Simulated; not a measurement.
System: CHF$_{3}$, charge 0, multiplicity 1. 
Coordinates optimised at B3LYP-D3(BJ)/def2-TZVP:
```
C
F 1 1.3402
F 1 1.3402 2 108.50
F 1 1.3402 2 108.50 3 117.69
H 1 1.0903 2 110.43 4 121.16
```
Charge 0, spin multiplicity 1.

Atomisation energy built up term by term with the program (kcal/mol; UHF references for open shells; valence terms freeze the core; atomic spin-orbit terms are left out). CBS marks a two-point X^-3 extrapolation of the correlation energy; Hartree-Fock from the larger set.

| term | basis | kcal/mol |
|---|---|---|
| Hartree-Fock | cc-pVQZ | 312.51 |
| CCSD correlation | CBS(cc-pVTZ,cc-pVQZ) | 135.07 |
| (T) | CBS(cc-pVTZ,cc-pVQZ) | 11.10 |
| core correlation | cc-pwCVTZ | 1.16 |
| scalar relativity (X2C) | cc-pVTZ-DK against cc-pVTZ | -0.68 |
| sum: De |  | 459.2 |

(T) makes 2.4 % of the CCSD(T) atomisation energy; under 5 % is typical of single-reference molecules.
